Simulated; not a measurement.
`CCC(C)S` + H₂ → `CCCC` + H₂S at 600 K and 1 bar (hydrogenolysis of a C–S bond).

Gas-phase electronic energies from the program, PBE0-D4/def2-TZVP geometries. CBS: MP2 limit from def2 TZ/QZ plus the TZ coupled-cluster correction, frozen cores. This one scheme is used for every species. One conformer a species, not always the lowest.

```csv
species,CCSD(T)/CBS energy (Eh),H − E (kJ/mol),S (J/(mol·K))
`CCC(C)S`,-556.01590,414.0,447.5
H₂,-1.17544,43.9,150.8
`CCCC`,-158.24160,403.3,387.8
H₂S,-398.97279,60.8,230.9
```

H − E and S are ideal-gas, rigid-rotor, harmonic terms from PBE0-D4/def2-TZVP, for one conformer and one mirror image of each species. For small species the MP2-based limit differs from directly extrapolated CCSD(T) by up to some mEh (0.8 for H₂); such offsets cancel only in part. 1 Eh = 2625.50 kJ/mol, R = 8.31446 J/(mol·K).

**Question.** By hand: ΔE, ΔH, ΔS and ΔG.

**Answer.** ΔE = (-158.24160) + (-398.97279) − (-556.01590) − (-1.17544) = -0.02305 Eh = -60.5 kJ/mol. Δ(H − E) = 403.3 + 60.8 − 414.0 − 43.9 = 6.2, so ΔH = -54.3 kJ/mol. ΔS = 387.8 + 230.9 − 447.5 − 150.8 = 20.4 J/(mol·K). ΔG = -54.3 − 600 × (20.4)/1000 = -66.5 kJ/mol.

**Question.** By hand: the equilibrium constant, and the temperature at which ΔG would vanish if ΔH and ΔS stayed fixed.

**Answer.** log₁₀ K = −ΔG/(RT ln 10) = 5.8. ΔH and −TΔS have one sign here, so there is no such temperature.

ΔH outweighs TΔS. A doubt of 5 kJ/mol in ΔE shifts log₁₀ K by 0.4 here. Other conformers and mirror images would add mixing entropy, several J/(mol·K) or more a flexible species. These are equilibria of isolated gas molecules and say nothing of rates. Largest T1 diagnostic: 0.009 (customary marks: 0.02 for closed shells, 0.045 for open ones).

Wall times of runs on species here (2 to 15 atoms): PBE0-D4/def2-TZVP relaxation (4 runs), 0.15 to 29 s each; PBE0-D4/def2-TZVP vibrational analysis (4 runs), 0.15 s to 4.3 min each. They ran on 2 to 4 threads of Intel Xeon (where recorded). Some hosts were shared, so the times are rough. The program was a development build.
